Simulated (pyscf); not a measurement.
Homolytic dissociation enthalpies at 298 K of Ge–O, O–Si bonds in 8 gas-phase molecules, in kJ/mol. Single points on ωB97X-D3(BJ)/def2-SVP structures (PySCF, gas phase). Both columns use the same structures and thermal terms. Rows were drawn at random from the closed-shell molecules with such a bond whose radicals are computed, keep their shape and have no isomer in the data more than 5 kcal/mol lower.

```json
[
 {"row": "1", "molecule": "HO–Si(SiH₃)(SiH₃)–SiH₂–Cl", "radicals": "OH• + H₃Si–Si•(SiH₃)–SiH₂–Cl", "B3LYP-D3(BJ)/def2-TZVP": "447.8", "ωB97M-D3(BJ)/def2-TZVP": "461.6"},
 {"row": "2", "molecule": "H₂N–SiH₂–NH–SiH(NH₂)–OH", "radicals": "H₂N–SiH•–NH–SiH₂–NH₂ + OH•", "B3LYP-D3(BJ)/def2-TZVP": "537.0", "ωB97M-D3(BJ)/def2-TZVP": "560.9"},
 {"row": "3", "molecule": "H₃C–Ge(OH)(OH)–OH", "radicals": "H₃C–Ge•(OH)–OH + OH•", "B3LYP-D3(BJ)/def2-TZVP": "431.8", "ωB97M-D3(BJ)/def2-TZVP": "?"},
 {"row": "4", "molecule": "H₂B–O–Si(SiH₃)(SiH₃)–SiH₃", "radicals": "H₂B–O• + H₃Si–Si•(SiH₃)–SiH₃", "B3LYP-D3(BJ)/def2-TZVP": "365.0", "ωB97M-D3(BJ)/def2-TZVP": "386.4"},
 {"row": "5", "molecule": "HO–As(OH)–O–SiH₃", "radicals": "•O–As(OH)–OH + SiH₃•", "B3LYP-D3(BJ)/def2-TZVP": "466.2", "ωB97M-D3(BJ)/def2-TZVP": "492.4"},
 {"row": "6", "molecule": "F–C(F)(F)–O–SiH₃", "radicals": "•O–C(F)(F)–F + SiH₃•", "B3LYP-D3(BJ)/def2-TZVP": "494.2", "ωB97M-D3(BJ)/def2-TZVP": "513.2"},
 {"row": "7", "molecule": "HO–SiH₂–O–Si(Cl)(Cl)–Cl", "radicals": "HO–SiH₂• + •O–Si(Cl)(Cl)–Cl", "B3LYP-D3(BJ)/def2-TZVP": "562.5", "ωB97M-D3(BJ)/def2-TZVP": "584.5"},
 {"row": "8", "molecule": "H₂B–O–Si(OH)(OH)–OH", "radicals": "H₂B–O• + HO–Si•(OH)–OH", "B3LYP-D3(BJ)/def2-TZVP": "460.2", "ωB97M-D3(BJ)/def2-TZVP": "494.0"}
]
```

Question: Fit a line that carries the B3LYP-D3(BJ) values to the last column and predict row 3.

Answer: In the 7 complete rows the last column lies 13.8 to 33.8 kJ/mol from B3LYP-D3(BJ) (mean 22.9, median 22.0). Least squares gives y = 18.1 + 1.01·x with residuals of 5.8 kJ/mol (root mean square). For row 3: 18.1 + 1.01 × 431.8 = 454.2 kJ/mol. The computed value is 450.2 kJ/mol, 4.0 under the line. Left out: the spin-orbit lowering of OH. Elements up to Kr have no core potential and no relativistic terms here.
